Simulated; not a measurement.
Cohesive energy (eV/atom) of 40 elemental metals, computed with PBEsol (PAW) and with r²SCAN (PAW). The set holds measured phases with no doubt noted on the run or the magnetic state but for the caveats below. 4 more of the class have both values but aren't in it, for one of these reasons: built or high-temperature cells, doubts on the run or the magnetic state, unlike cells, values of zero, layered or molecular crystals. Solids without a value at one level (not run, failed, or a magnetic order lost), or held back for tests, aren't counted.

Every twentieth of the way through the set, in order of the shift (worked out from unrounded values):

```
solid                       PBEsol  r²SCAN  shift (eV/atom)
--------------------------  ------  ------  ---------------
hcp Tc                        7.85    6.26            -1.59
hcp Ru                        7.77    6.29            -1.48
hcp Re                        8.82    7.54            -1.27
fcc Rh                        6.68    5.44            -1.24
hcp Ti                        5.83    4.67            -1.16
hcp Zr                        6.79    5.68            -1.11
bcc Ta                        8.95    7.96            -1.00
hcp Hf                        7.06    6.36            -0.70
hcp Y                         4.61    4.08            -0.53
white tin (β-Sn)              3.57    3.14            -0.44
hcp Lu                        4.63    4.30            -0.33
body-centred tetragonal In    2.73    2.40            -0.33
hcp Tl                        2.39    2.09            -0.30
fcc Al                        3.81    3.59            -0.22
fcc Cu                        4.08    3.89            -0.18
hcp Cd                        1.20    1.07            -0.13
bcc Li                        1.68    1.58            -0.10
bcc Rb                        0.84    0.75            -0.09
bcc K                         0.93    0.85            -0.08
fcc Sr                        1.81    1.79            -0.03
hcp Mg                        1.71    1.71             0.00
```

The shift from PBEsol to r²SCAN has a median of -0.34 eV/atom, and eight in ten lie between -1.28 eV/atom and -0.08 eV/atom; r²SCAN is the larger in 0 of 40. Each level is at its own cell, so the shift holds the change of volume too.

The program's runs of these crystals have no spin polarisation, but for bcc Fe, hcp Co, fcc Ni. A magnetic state wasn't tried for fcc Pd, hcp Sc, hcp Ti, hcp Y, fcc Rh with meta-GGA or hybrid levels, which favour moments.

Density-functional runs with spin start from parallel moments for bcc Fe, parallel moments for hcp Co, parallel moments for fcc Ni.

Spin–orbit coupling is left out, also for the solids with elements from indium on (bcc Ta, body-centred tetragonal In, hcp Os, bcc Ba, white tin (β-Sn), bcc W, hcp Tl, fcc Ir, hcp Re, bcc Cs and 4 more); its size isn't shown.

Free atoms are spin-polarised, in the lowest state found; at levels without +SOC their spin–orbit coupling is left out. Each level is taken at its own relaxed cell. The program's density-functional and Hartree–Fock values are scalar-relativistic unless marked +SOC, with PAW data made under PBE.
